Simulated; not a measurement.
# A rate constant, worked out

An elementary step of C₂H₄ClF, singlet (C₂H₄ClF (FCCCl) → C₂H₃F (C=CF) + HCl; Cl–C, C–H broken or loosened, Cl–H formed or tightened). The start structure is the reactant molecule, and the electronic barrier above it is 2.956 eV by CCSD(T) at an estimated basis limit (MP2 extrapolated from triple and quadruple zeta, plus CCSD(T) − MP2 in triple zeta). Basis: def2-TZVPP and def2-QZVPP; cores frozen in the correlated methods. Extrapolation: Hartree–Fock as exp(−7.88 √X), correlation as X^−2.97. Harmonic wavenumbers at PBE0-D4/def2-TZVP, in cm⁻¹:

Start: 132, 287, 469, 701, 859, 982, 1065, 1127, 1222, 1276, 1330, 1421, 1458, 1490, 3045, 3094, 3109, 3158.

Saddle: 1652i, 145, 285, 365, 455, 741, 850, 961, 1005, 1162, 1174, 1286, 1380, 1430, 1597, 3191, 3204, 3315.

(1) Work out the transition-state-theory rate constant at 600 K from these numbers alone (harmonic vibrations; rotation, path degeneracy and anharmonicity left out), and the Wigner tunnelling factor. Use 1 cm⁻¹ = 1.2398 × 10⁻⁴ eV and k_B = 8.617 × 10⁻⁵ eV/K.

No T1 diagnostic of these runs exceeds 0.024.

## Answers

(1) Zero-point energies, half the sums: start 26225/2 cm⁻¹ = 1.6257 eV; saddle, real modes only, 22546/2 cm⁻¹ = 1.3977 eV.
Barrier with zero-point energy: 2.956 + 1.3977 − 1.6257 = 2.7280 eV.
k_BT = 0.05170 eV, so the barrier is 52.76 k_BT.
Vibrational partition functions from the zero-point level, ln q = −Σ ln(1 − exp(−hν/k_BT)): start 3.228, saddle 3.666.
k = (k_BT/h) exp(ln q‡ − ln q) exp(−E0/k_BT), with log₁₀(k_BT/h in s⁻¹) = 13.10: log₁₀ k = 13.10 + (0.438 − 52.76)/2.3026 = -9.62, so k ≈ 2 × 10^(-10) s⁻¹.
Wigner factor: 1 + (hν‡/k_BT)²/24 = 1 + (3.96)²/24 = 1.65, too large for this simple formula to be trusted. A change of 1 kcal/mol (0.043 eV) in the barrier would change k by a factor of 2.3 at this temperature.

For scale, one of the runs: CCSD(T)/def2-TZVPP, 191 basis functions, launched by `dft run in.yaml --threads 2 --pin off --events-out ev --progress --plain --max-ram 4352MiB`. Hardware: 2 CPU threads of an Arm Neoverse V2, shared host. Wall time 65 s; peak host memory 2.2 GiB.
